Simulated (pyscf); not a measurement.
Thermochemistry of product channels of `[SiH3][O][PH2]` + `[SiH2]` [singlet] on the singlet surface, in kcal/mol, from CCSD(T)/def2-TZVPP + ΔMP2(QZVPP) energies (ideal gas, 1 atm, RRHO with modes under 100 cm⁻¹ raised to 100, one conformer, R ln 2 for chiral ones without a mode under 150 cm⁻¹). Single points on ωB97X-D3(BJ)/def2-SVP structures (PySCF, gas phase). MP2 and CC: frozen core, UHF for open shells. ΔMP2 is the change of the MP2 total energy from the triple- to the quadruple-zeta basis.

```json
[
 {"products": "`[SiH3][O][SiH2][PH2]`", "ΔE": "[?]", "ΔH(298 K)": "-84.7", "ΔG(298 K)": "-73.8", "ΔG(900 K)": "-52.6"},
 {"products": "`[SiH3][O][PH][SiH3]`", "ΔE": "[?]", "ΔH(298 K)": "-54.2", "ΔG(298 K)": "-43.1", "ΔG(900 K)": "-21.5"}
]
```

Some entries are withheld; supply them.


- `[SiH3][O][SiH2][PH2]`, ΔE: -87.7
- `[SiH3][O][PH][SiH3]`, ΔE: -56.6

These are energies of the channels, which say nothing of barriers. H₃Si–O–PH₂ lies 5.7 kcal/mol over its isomer HO–SiH₂–PH₂ (electronic energy, ωB97M-D3(BJ)/def2-TZVP). The CCSD(T) − MP2 part came from the unnamed code, without density fitting, on the same reference.
